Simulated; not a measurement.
Reactions of C4H6F2, SMILES `FC1CC(F)C1`.

Calculated with an electronic-structure code (gas phase, PBE0-D4/def2-TZVP geometries, no zero-point term in ΔE). CCSD(T)/CBS is the MP2 limit (def2-TZVPP, def2-QZVPP) plus CCSD(T) − MP2 in def2-TZVPP, frozen cores. This one scheme is used for every species, atoms too. Double bonds are as drawn, so ΔE can hold a change between cis and trans. Open shells (•) are unrestricted, without spin–orbit coupling. Spin–orbit coupling would lower the free atoms: a little for C, F. Each species was taken in one conformer, which may not be the lowest.

Question: Order these by ΔE at CCSD(T)/CBS, lowest first. (An estimate is asked.)
A. `F[C@H]1C[C@@H](F)C1` → `C/C(F)=C(/C)F`
B. `F[C@H]1C[C@@H](F)C1` → 4 C• + 2 F• + 6 H•
C. `F[C@H]1C[C@@H](F)C1` + H₂ → `FC1CCC1` + H–F
D. `F[C@H]1C[C@@H](F)C1` → `F[C@@H]1CC[C@H]1F`
E. `F[C@H]1C[C@@H](F)C1` → `C/C=C/C(F)F`
F. `F[C@H]1C[C@@H](F)C1` → `CC/C(F)=C\F`

Answer: C (-22.0 kcal/mol), E (-7.5 kcal/mol), A (-3.9 kcal/mol), D (-0.3 kcal/mol), F (+2.4 kcal/mol), B (+1171.6 kcal/mol).

Largest T1 diagnostic: 0.011, for `CC/C(F)=C\F`.

Wall times of runs on species here (2 to 12 atoms): CCSD(T)/def2-QZVPP single point (2 runs), 0.15 to 0.75 s each on 2 threads; CCSD(T)/def2-TZVPP single point (8 runs), 0.1 s to 8.3 min each on 2 to 4 threads. They ran on various AMD EPYC and Arm Neoverse processors (where recorded). Some hosts were shared, and the program was a development build.
